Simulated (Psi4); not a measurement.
# AlSiH5 (AlH2(SiH3)) at M06-L/def2-SVPD

What is the vertical ionisation energy of AlSiH5 (AlH2(SiH3)) at M06-L/def2-SVPD? 

The calculation is run with Psi4 1.11.

2 further runs of the same task are left out: 2 set aside as unsound or not needed.

**1. Starting point**

AlSiH5: 7 atoms, total charge 0, spin state singlet. As SMILES, `[H][Al]([H])[SiH3]`. Geometry: a GFN2-xTB relaxation, a rough one for these elements and not checked as a minimum.

Bond lengths: Al1–Si4 2.421 Å, Al1–H2 1.567 Å, Al1–H3 1.566 Å, Si4–H5 1.482 Å, Si4–H6 1.482 Å, Si4–H7 1.482 Å. Angles: Al1–Si4–H5 114.1°, Al1–Si4–H6 113.8°, Al1–Si4–H7 116.0°, H2–Al1–Si4 125.8°, H3–Al1–Si4 126.2°, H5–Si4–H6 104.0°, H5–Si4–H7 103.8°, H6–Si4–H7 103.8°, H2–Al1–H3 107.9°.

**2. Energy and gradient at M06-L/def2-SVPD**

Contents of alh5si.xyz:

```xyz
7
AlH5Si
Al     0.688040     1.201700     0.003860
H      2.245410     1.365000     0.056470
H      0.053380     2.633190    -0.016580
Si    -0.517390    -0.897790    -0.016750
H     -1.851430    -0.836410     0.625620
H      0.177610    -1.992690     0.701130
H     -0.795620    -1.472990    -1.353750
```

Contents of alh5si_ase.py:

```python
import numpy as np
from ase.calculators.psi4 import Psi4
from ase.io import read

a = read('alh5si.xyz')
calc = Psi4(atoms=a, method='m06-l', basis='def2-SVPD', memory='1600MB', num_threads=1, charge=0, multiplicity=1, label='alh5si', reference='rks')
calc.psi4.set_options({'puream': True, 'e_convergence': 1e-09, 'd_convergence': 1e-08, 'scf_type': 'pk', 'dft_radial_points': 99, 'dft_spherical_points': 590})
a.calc = calc

forces = a.get_forces()
print(f'energy: {a.get_potential_energy():.6f} eV')
print('forces / eV A^-1')
print(np.round(forces, 5))
```

Launch:

```bash
$ python alh5si_ase.py
```

alh5si.dat:

```text
[...]
  Running in c1 symmetry.
[...]
  Nuclear repulsion =   75.536553792184819
[...]
  Multiplicity = 1
[...]
  Nalpha       = 16
  Nbeta        = 16
[...]
    Number of basis functions: 88
[...]
   @RKS iter   1:  -534.67263703025753   -4.51144e-01   2.78875e-03 ADIIS/DIIS
[...]
   @RKS iter  11:  -534.72208500181705   -9.09495e-13   2.61450e-09 DIIS
[...]
    Orbital Energies [Eh]
    ---------------------
    Doubly Occupied:
       1A    -65.794381     2A    -55.753143     3A     -5.234562
       4A     -4.108168     5A     -3.545099     6A     -3.545025
       7A     -3.544208     8A     -2.622408     9A     -2.612163
      10A     -2.611983    11A     -0.503037    12A     -0.380538
      13A     -0.318365    14A     -0.317025    15A     -0.270872
      16A     -0.259641
[...]
  @RKS Final Energy:  -534.72208500181705
   => Energetics <=
    Nuclear Repulsion Energy =             75.5365537921848187
    One-Electron Energy =                -891.4464671164414540
    Two-Electron Energy =                 322.6104467314012254
    DFT Exchange-Correlation Energy =     -41.4226184089616325
    Empirical Dispersion Energy =           0.0000000000000000
    VV10 Nonlocal Energy =                  0.0000000000000000
    Total Energy =                       -534.7220850018170495
[...]
 Multipole Moments:
 ------------------------------------------------------------------------------------
     Multipole            Electronic (a.u.)      Nuclear  (a.u.)        Total (a.u.)
 ------------------------------------------------------------------------------------
 L = 1.  Multiply by 2.5417464519 to convert [e a0] to [Debye]
 Dipole X            :          1.0486377           -1.0562803           -0.0076427
 Dipole Y            :          1.8539331           -1.8601714           -0.0062383
 Dipole Z            :         -0.0489664            0.0302928           -0.0186735
 Magnitude           :                                                    0.0211193
[...]
  -Total Gradient:
     Atom            X                  Y                   Z
    ------   -----------------  -----------------  -----------------
       1       -0.004412367820    -0.007218754384     0.000490661873
       2       -0.006420739976     0.006570766461    -0.000107220729
       3        0.009028228249    -0.002438455047     0.000398681233
       4        0.003901576041     0.006852774529    -0.002166661021
       5        0.004422140614    -0.003963959170    -0.002746822958
       6       -0.005391921220     0.001673401588    -0.003048964422
       7       -0.001253726653    -0.001695302656     0.007230397357
[...]
```

Standard output:

```text
energy: -14550.529071 eV
forces / eV A^-1
[[ 0.22689  0.3712  -0.02523]
 [ 0.33017 -0.33788  0.00551]
 [-0.46425  0.12539 -0.0205 ]
 [-0.20063 -0.35238  0.11141]
 [-0.2274   0.20383  0.14125]
 [ 0.27726 -0.08605  0.15678]
 [ 0.06447  0.08718 -0.3718 ]]
```

Run time: 20 s. Hardware: 1 thread of AMD EPYC 9R45 (Zen 5), shared host; peak memory 0.9 GiB.

**3. The doublet cation at the same level**

Contents of input.inp:

```
memory 1.6 GB

molecule geom {
  1 2
  Al     0.688040     1.201700     0.003860
  H      2.245410     1.365000     0.056470
  H      0.053380     2.633190    -0.016580
  Si    -0.517390    -0.897790    -0.016750
  H     -1.851430    -0.836410     0.625620
  H      0.177610    -1.992690     0.701130
  H     -0.795620    -1.472990    -1.353750
  symmetry c1
}

set globals {
  basis def2-SVPD
  reference uks
  puream true
  e_convergence 1e-09
  d_convergence 1e-08
  scf_type pk
  dft_radial_points 99
  dft_spherical_points 590
  maxiter 200
}

result, w = gradient('m06-l', return_wfn=True)
```

Launch:

```bash
$ psi4 -i input.inp -o input.out -n 1
```

input.out (excerpt; [...] marks lines left out):

```text
[...]
  Running in c1 symmetry.
[...]
  Nuclear repulsion =   75.536553792184819
[...]
  Multiplicity = 2
[...]
  Nalpha       = 16
  Nbeta        = 15
[...]
    Number of basis functions: 88
[...]
   @UKS iter   1:  -534.32043851230401   -9.89460e-02   2.16906e-03 ADIIS/DIIS
[...]
   @UKS iter  15:  -534.35374046133575   -3.06954e-12   9.43142e-09 DIIS
[...]
   @S^2 Observed:                7.547240377E-01
[...]
  @UKS Final Energy:  -534.35374046133575
   => Energetics <=
    Nuclear Repulsion Energy =             75.5365537921848187
    One-Electron Energy =                -883.5060664661833698
    Two-Electron Energy =                 314.7472840354207619
    DFT Exchange-Correlation Energy =     -41.1315118227579362
    Empirical Dispersion Energy =           0.0000000000000000
    VV10 Nonlocal Energy =                  0.0000000000000000
    Total Energy =                       -534.3537404613357467
[...]
 Multipole Moments:
 ------------------------------------------------------------------------------------
     Multipole            Electronic (a.u.)      Nuclear  (a.u.)        Total (a.u.)
 ------------------------------------------------------------------------------------
 L = 1.  Multiply by 2.5417464519 to convert [e a0] to [Debye]
 Dipole X            :          1.1572781           -1.0562803            0.1009978
 Dipole Y            :          2.0331400           -1.8601714            0.1729686
 Dipole Z            :         -0.0412361            0.0302928           -0.0109433
 Magnitude           :                                                    0.2005952
[...]
  -Total Gradient:
     Atom            X                  Y                   Z
    ------   -----------------  -----------------  -----------------
       1       -0.024377527077    -0.042499423544    -0.000541589116
       2       -0.008989052075     0.018753142400    -0.000125310740
       3        0.020673946964     0.001545814294     0.000852481689
       4        0.035202490794     0.061709475727    -0.001694425431
       5        0.001010292406    -0.017970638864    -0.004660934703
       6       -0.015623070453    -0.008464903709    -0.005236566076
       7       -0.007957864785    -0.013184375003     0.011450763447
[...]
```

It took 42 s on 1 thread of AMD EPYC 9R45 (Zen 5), shared host; peak memory 0.89 GiB.

**4. Results**

At M06-L/def2-SVPD:

| quantity | value |
| --- | --- |
| singlet AlSiH5: total energy | -534.72209 Eh |
| singlet AlSiH5: dipole moment | 0.05 D |
| singlet AlSiH5: HOMO energy | -7.07 eV |
| singlet AlSiH5: LUMO energy | -2.47 eV |
| singlet AlSiH5: HOMO–LUMO gap | 4.60 eV |
| singlet AlSiH5: largest force on an atom | 0.481 eV/Å |
| doublet cation: total energy | -534.35374 Eh |
| doublet cation: HOMO energy (highest over α and β) | -13.10 eV |
| doublet cation: LUMO energy (lowest over α and β) | -12.87 eV |
| doublet cation: ⟨S²⟩ | 0.755 |
| doublet cation: largest force on an atom | 3.654 eV/Å |
| vertical ionisation energy (to the doublet cation) | 10.023 eV |

**Reading.** The vertical ionisation energy comes to 10.02 eV (231 kcal/mol). The largest force (singlet AlSiH5) is 0.48 eV/Å: the shape isn't a stationary point for this species at this level. −ε(HOMO) before ionisation, 7.07 eV, is 2.96 eV below this ionisation energy.
